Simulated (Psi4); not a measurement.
**C2H3S (SMILES [CH]1CS1): USCAN/6-31G(d) (spherical functions, sweep point 4)**

Aim: the vertical ionisation energy of C2H3S at USCAN/6-31G* (spherical functions, sweep point 4), from 2 runs. 

Program for the calculation: Psi4 1.11.

4 further runs of the same task are left out: 4 that didn't finish.

## (1) Starting point

C2H3S: 6 atoms, total charge 0, spin state doublet. SMILES: `[CH]1CS1`. The shape is that of a GFN2-xTB optimisation.

Bond lengths: C1–C2 1.457 Å, C1–S3 1.715 Å, C2–S3 1.830 Å, C1–H4 1.072 Å, C2–H5 1.087 Å, C2–H6 1.082 Å. Angles: C1–C2–S3 61.7°, C2–C1–S3 69.9°, C1–S3–C2 48.4°, C1–C2–H5 122.1°, C1–C2–H6 118.4°, S3–C2–H5 116.3°, S3–C2–H6 113.2°, C2–C1–H4 129.4°, S3–C1–H4 124.5°, H5–C2–H6 114.1°.

## (2) The energy at USCAN/6-31G(d) (spherical functions, sweep point 4)

Contents of job.inp:

```
memory 1.6 GB

molecule mol {
  0 2
  C     -0.089520    -0.880900     0.217140
  C      0.242130     0.530400     0.071840
  S     -1.517460     0.038100    -0.024350
  H      0.204900    -1.715360    -0.388420
  H      0.681530     0.929580    -0.838870
  H      0.478420     1.098190     0.962660
  units angstrom
  symmetry c1
}

set {
  basis 6-31G*
  reference uks
  puream true
  scf_type pk
  dft_radial_points 99
  dft_spherical_points 590
  maxiter 150
}

energy_value, wavefunction = energy("scan", return_wfn=True)
print_variables()
```

Command:

```sh
$ psi4 -i job.inp -o job.out -n 1
```

job.out:

```text
[...]
  Running in c1 symmetry.
[...]
  Nuclear repulsion =   94.399016000517278
[...]
  Multiplicity = 2
[...]
  Nalpha       = 16
  Nbeta        = 15
[...]
    Number of basis functions: 52
[...]
   @UKS iter   1:  -475.82486224339652    8.23236e-02   1.29090e-02 ADIIS/DIIS
[...]
   @UKS iter  11:  -476.08717456498545   -8.51247e-09   5.65178e-07 DIIS
[...]
   @S^2 Observed:                7.553654400E-01
[...]
    Orbital Energies [Eh]
    ---------------------
    Alpha Occupied:
       1A    -88.537640     2A    -10.091613     3A    -10.086572
       4A     -7.865254     5A     -5.811878     6A     -5.808576
       7A     -5.803644     8A     -0.848362     9A     -0.601082
      10A     -0.568309    11A     -0.455016    12A     -0.426283
      13A     -0.321990    14A     -0.310882    15A     -0.262227
      16A     -0.176563
    Alpha Virtual:
      17A     -0.017993    18A      0.059022    19A      0.115521
      20A      0.116944    21A      0.170570    22A      0.227995
      23A      0.313170    24A      0.363936    25A      0.386636
[...]
  @UKS Final Energy:  -476.08717456498545
   => Energetics <=
    Nuclear Repulsion Energy =             94.3990160005172783
    One-Electron Energy =                -841.1979105094246734
    Two-Electron Energy =                 308.3714338590874604
    DFT Exchange-Correlation Energy =     -37.6597139151654758
    Empirical Dispersion Energy =           0.0000000000000000
    VV10 Nonlocal Energy =                  0.0000000000000000
    Total Energy =                       -476.0871745649854461
[...]
 Multipole Moments:
 ------------------------------------------------------------------------------------
     Multipole            Electronic (a.u.)      Nuclear  (a.u.)        Total (a.u.)
 ------------------------------------------------------------------------------------
 L = 1.  Multiply by 2.5417464519 to convert [e a0] to [Debye]
 Dipole X            :         -2.8540748            3.4197012            0.5656265
 Dipole Y            :         -0.3185986            0.4225024            0.1039038
 Dipole Z            :          0.1470598           -0.3652949           -0.2182351
 Magnitude           :                                                    0.6151064
[...]
```

It took 68 s on 1 thread of Intel Xeon at 2.50GHz (Skylake/Cascade Lake), shared host; peak memory 0.81 GiB.

## (3) The singlet cation at the same level

Contents of job.in:

```
memory 1600 MB

molecule system {
  1 1
  C     -0.089520    -0.880900     0.217140
  C      0.242130     0.530400     0.071840
  S     -1.517460     0.038100    -0.024350
  H      0.204900    -1.715360    -0.388420
  H      0.681530     0.929580    -0.838870
  H      0.478420     1.098190     0.962660
  symmetry c1
}

set {
  basis                6-31G*
  puream               true
  scf_type             pk
  dft_radial_points    99
  dft_spherical_points 590
}

e_tot = energy('scan')
```

Command:

```sh
$ psi4 job.in job.out -n 1
```

job.out:

```text
[...]
  Running in c1 symmetry.
[...]
  Nuclear repulsion =   94.399016000517278
[...]
  Multiplicity = 1
[...]
  Nalpha       = 15
  Nbeta        = 15
[...]
    Number of basis functions: 52
[...]
   @RKS iter   1:  -475.59023329957722    3.16953e-01   1.12168e-02 DIIS/ADIIS
[...]
   @RKS iter   9:  -475.78047872605430   -2.93026e-07   8.41220e-07 DIIS
[...]
    Orbital Energies [Eh]
    ---------------------
    Doubly Occupied:
       1A    -88.852287     2A    -10.412684     3A    -10.344916
       4A     -8.176645     5A     -6.121675     6A     -6.120776
       7A     -6.115826     8A     -1.131223     9A     -0.863440
      10A     -0.836738    11A     -0.717818    12A     -0.678281
      13A     -0.598053    14A     -0.575602    15A     -0.521109
[...]
  @RKS Final Energy:  -475.78047872605430
   => Energetics <=
    Nuclear Repulsion Energy =             94.3990160005172783
    One-Electron Energy =                -832.3432803338512258
    Two-Electron Energy =                 299.4597807680700043
    DFT Exchange-Correlation Energy =     -37.2959951607903193
    Empirical Dispersion Energy =           0.0000000000000000
    VV10 Nonlocal Energy =                  0.0000000000000000
    Total Energy =                       -475.7804787260542980
[...]
 Multipole Moments:
 ------------------------------------------------------------------------------------
     Multipole            Electronic (a.u.)      Nuclear  (a.u.)        Total (a.u.)
 ------------------------------------------------------------------------------------
 L = 1.  Multiply by 2.5417464519 to convert [e a0] to [Debye]
 Dipole X            :         -2.7112811            3.4197012            0.7084201
 Dipole Y            :         -0.6177891            0.4225024           -0.1952867
 Dipole Z            :          0.2120636           -0.3652949           -0.1532313
 Magnitude           :                                                    0.7506502
[...]
```

Wall time 36 s (1 thread of Intel Xeon at 2.50GHz (Skylake/Cascade Lake), shared host); peak memory 0.81 GiB.

## (4) Summary of results

Level: USCAN/6-31G* (spherical functions, sweep point 4).

| quantity | value |
| --- | --- |
| doublet C2H3S: total energy | -476.08717 Eh |
| doublet C2H3S: dipole moment | 1.56 D |
| doublet C2H3S: HOMO energy (highest over α and β) | -4.80 eV |
| doublet C2H3S: LUMO energy (lowest over α and β) | -2.21 eV |
| doublet C2H3S: ⟨S²⟩ | 0.755 |
| singlet cation: total energy | -475.78048 Eh |
| singlet cation: HOMO energy | -14.18 eV |
| singlet cation: LUMO energy | -11.57 eV |
| singlet cation: HOMO–LUMO gap | 2.61 eV |
| vertical ionisation energy (to the singlet cation) | 8.346 eV |

What this shows: The vertical ionisation energy comes to 8.35 eV (192 kcal/mol). Only the singlet of the ionised species was computed; a triplet could lie lower.
